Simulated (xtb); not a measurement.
C3H6Cl (SMILES [CH2-]CCCl), charge -1, singlet, at the geometry of the source list; xtb 6.7.1 with GFN1-xTB with ALPB(dmf).

The xtb input:
```
$ xtb mol.xyz --gfn 1 --chrg -1 --alpb dmf --json

# file mol.xyz
10

C      0.04979000    -0.68414400     0.00000000
C      1.52274800    -0.28696800     0.00000000
C     -0.84283900     0.54112100     0.00000000
H     -0.17910800    -1.29391700     0.87920100
H     -0.17910800    -1.29391700    -0.87920100
Cl    -2.57564900     0.09794300     0.00000000
H      1.77204300     0.30590400    -0.88473000
H      1.77204300     0.30590400     0.88473000
H     -0.66995800     1.15403600     0.88646000
H     -0.66995800     1.15403600    -0.88646000
```

What the program printed (banner, timings and long lists left out):

```
   ID    Z sym.   atoms
    1    6 C      1-3
    2    1 H      4, 5, 7-10
    3   17 Cl     6

           -------------------------------------------------
          |                Calculation Setup                |
           -------------------------------------------------

           -------------------------------------------------
          |                 G F N 1 - x T B                 |
           -------------------------------------------------

      * Solvation model:               ALPB
        Solvent                        dmf
        Parameter file                 internal GFN1-xTB/ALPB
        Dielectric constant                3.7000E+01
        Reference state                gsolv [1 M gas/solution]
        Free energy shift                  7.9351E-03 Eh       4.9794E+00 kcal/mol
        Temperature                        2.9815E+02 K
        Density                            9.5000E-01 kg/L
        Solvent mass                       7.3100E+01 g/mol
        Interaction kernel             P16
        Born radius scaling (c1)           1.8847E+00
        Born radii integrator          GBOBC
        Born offset                        0.0000E+00 a0       0.0000E+00 AA
        H-bond correction              true
        Ion screening                  false
        Surface tension                    1.0000E-05 Eh       1.5569E+01 dyn/cm
        Grid points                               230 per atom

          ...................................................
          :                      SETUP                      :
          :.................................................:
          :  # basis functions                  34          :
          :  # atomic orbitals                  33          :
          :  # shells                           21          :
          :  # electrons                        26          :
          :  # halogen bonds                     0          :
          :  max. iterations                   250          :
          :  Hamiltonian                  GFN1-xTB          :
          :  restarted?                      false          :
          :  GBSA solvation                   true          :
          :  PC potential                    false          :
          :  electronic temp.          300.0000000     K    :
          :  accuracy                    1.0000000          :
          :  -> integral cutoff          0.2500000E+02      :
          :  -> integral neglect         0.1000000E-07      :
          :  -> SCF convergence          0.1000000E-05 Eh   :
          :  -> wf. convergence          0.2000000E-04 e    :
          :  Broyden damping             0.4000000          :
          :  net charge                         -1          :
          :  unpaired electrons                  0          :
          ...................................................

 iter      E             dE          RMSdq      gap      omega  full diag
   1    -14.1204236 -0.141204E+02  0.826E+00    4.41       0.0  T
   2    -14.1727802 -0.523567E-01  0.487E+00    2.98       1.0  T
   3    -14.1735530 -0.772773E-03  0.949E-01    2.22       1.0  T
   4    -14.1749905 -0.143747E-02  0.146E-01    2.45       1.0  T
   5    -14.1750549 -0.643751E-04  0.704E-02    2.38       1.0  T
   6    -14.1750957 -0.408930E-04  0.138E-02    2.42       2.3  T
   7    -14.1750962 -0.428731E-06  0.131E-02    2.44       2.4  T
   8    -14.1750974 -0.124512E-05  0.130E-03    2.43      24.3  T
   9    -14.1750974 -0.137680E-07  0.123E-04    2.43     257.0  T
  10    -14.1750974 -0.696847E-10  0.256E-05    2.43    1233.7  T

   *** convergence criteria satisfied after 10 iterations ***

         :::::::::::::::::::::::::::::::::::::::::::::::::::::
         ::                     SUMMARY                     ::
         :::::::::::::::::::::::::::::::::::::::::::::::::::::
         :: total energy             -14.049287404468 Eh    ::
         :: total w/o Gsasa/hb       -14.044432585308 Eh    ::
         :: gradient norm              0.033735878356 Eh/a0 ::
         :: HOMO-LUMO gap              2.430378055215 eV    ::
         ::.................................................::
         :: SCC energy               -14.175097434008 Eh    ::
         :: -> electrostatic           0.125553659139 Eh    ::
         :: -> Gsolv                  -0.077245629655 Eh    ::
         ::    -> Gelec               -0.072390810495 Eh    ::
         ::    -> Gsasa               -0.012734130349 Eh    ::
         ::    -> Ghb                 -0.000055821067 Eh    ::
         ::    -> Gshift               0.007935132256 Eh    ::
         :: repulsion energy           0.128868941429 Eh    ::
         :: dispersion energy         -0.003058911890 Eh    ::
         :: halogen bond corr.         0.000000000000 Eh    ::
         :: add. restraining           0.000000000000 Eh    ::
         :: total charge              -1.000000000000 e     ::
         :::::::::::::::::::::::::::::::::::::::::::::::::::::

           -------------------------------------------------
          |                Property Printout                |
           -------------------------------------------------

    * Orbital Energies and Occupations

         #    Occupation            Energy/Eh            Energy/eV
      -------------------------------------------------------------
         1        2.0000           -0.8611945             -23.4343
         2        2.0000           -0.6007634             -16.3476
         3        2.0000           -0.5544089             -15.0862
         4        2.0000           -0.5143117             -13.9951
         5        2.0000           -0.5077448             -13.8164
         6        2.0000           -0.4749412             -12.9238
         7        2.0000           -0.4670851             -12.7100
         8        2.0000           -0.4489481             -12.2165
         9        2.0000           -0.4208577             -11.4521
        10        2.0000           -0.4195033             -11.4153
        11        2.0000           -0.3896394             -10.6026
        12        2.0000           -0.3756070             -10.2208
        13        2.0000           -0.2432267              -6.6185 (HOMO)
        14                         -0.1539119              -4.1882 (LUMO)
        15                         -0.0605052              -1.6464
        16                         -0.0401129              -1.0915
        17                         -0.0387330              -1.0540
        18                         -0.0032304              -0.0879
        19                          0.0052769               0.1436
        20                          0.0082329               0.2240
        21                          0.0106935               0.2910
        22                          0.0126304               0.3437
        23                          0.0182647               0.4970
        24                          0.0588970               1.6027
       ...                                ...                  ...
        33                          0.5151283              14.0174
      -------------------------------------------------------------
                  HL-Gap            0.0893148 Eh            2.4304 eV
             Fermi-level           -0.1985693 Eh           -5.4033 eV

  Mulliken/CM5 charges         n(s)   n(p)   n(d)
     1C     0.02320 -0.08462   1.005  2.971  0.000
     2C    -0.62637 -0.72923   1.120  3.507  0.000
     3C     0.09319 -0.01080   1.065  2.842  0.000
     4H    -0.03901  0.01617   1.039  0.000  0.000
     5H    -0.03901  0.01617   1.039  0.000  0.000
     6Cl   -0.32438 -0.33397   1.952  5.371  0.001
     7H    -0.04086  0.01051   1.041  0.000  0.000
     8H    -0.04086  0.01051   1.041  0.000  0.000
     9H    -0.00295  0.05264   1.003  0.000  0.000
    10H    -0.00295  0.05264   1.003  0.000  0.000

Wiberg/Mayer (AO) data.
largest (>0.10) Wiberg bond orders for each atom

 ---------------------------------------------------------------------------
     #   Z sym  total        # sym  WBO       # sym  WBO       # sym  WBO
 ---------------------------------------------------------------------------
     1   6 C    3.971 --     2 C    1.004     3 C    0.994     5 H    0.980
                             4 H    0.980
     2   6 C    3.227 --     1 C    1.004     7 H    0.997     8 H    0.997
     3   6 C    3.886 --     1 C    0.994    10 H    0.988     9 H    0.988
                             6 Cl   0.833
     4   1 H    1.031 --     1 C    0.980
     5   1 H    1.031 --     1 C    0.980
     6  17 Cl   0.943 --     3 C    0.833
     7   1 H    1.016 --     2 C    0.997
     8   1 H    1.016 --     2 C    0.997
     9   1 H    1.042 --     3 C    0.988
    10   1 H    1.042 --     3 C    0.988
 ---------------------------------------------------------------------------

Topologies differ in total number of bonds
Writing topology from bond orders to xtbtopo.mol

 dipole moment from electron density (au)
     X       Y       Z
  -1.0492   1.0701   0.0000  total (Debye):    3.809

           -------------------------------------------------
          | TOTAL ENERGY              -14.049287404468 Eh   |
          | GRADIENT NORM               0.033735878356 Eh/α |
          | HOMO-LUMO GAP               2.430378055215 eV   |
           -------------------------------------------------

normal termination of xtb
```
